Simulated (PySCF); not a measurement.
Gas-phase reaction: 2 H3SiOH + 2 CH3COOH + C2H2 (acetylene) → 2 CH3Si(OH)3 + C4H6 (butadiene)

Energies from PySCF, thermal terms from the rigid-rotor harmonic-oscillator model, ideal gas at 1 bar. † marks an energy on the PBE0/def2-TZVP geometry and frequencies. MP2 and CCSD(T) freeze the core. All species are closed-shell singlets. H3SiOH, CH3Si(OH)3: computed as isolated molecules; such fragments, hydroxides, amides, oligomers or adducts are transient or little studied in the gas. MP2 isn't extrapolated to the basis-set limit. CCSD(T) isn't extrapolated to the basis-set limit.

| level | ΔH°(298 K), kJ |
|---|---|
| BLYP/def2-TZVP† | -674 |
| CCSD(T)/def2-SVP† | -636 |
| HF/def2-TZVP† | (withheld) |
| MP2/def2-TZVPP† | (withheld) |
| PBE/def2-TZVP† | (withheld) |
| PBE0/def2-QZVP† | -775 |
| PBE0/def2-SVP† | -674 |
| r2SCAN/def2-TZVP† | -778 |
| LDA/def2-TZVP† | (withheld) |
| ωB97X-V/def2-TZVP† | -754 |

### Question
Some entries are withheld; supply them.

### Answer

- HF/def2-TZVP†, ΔH°(298 K), kJ: -717
- MP2/def2-TZVPP†, ΔH°(298 K), kJ: -804
- PBE/def2-TZVP†, ΔH°(298 K), kJ: -716
- LDA/def2-TZVP†, ΔH°(298 K), kJ: -810
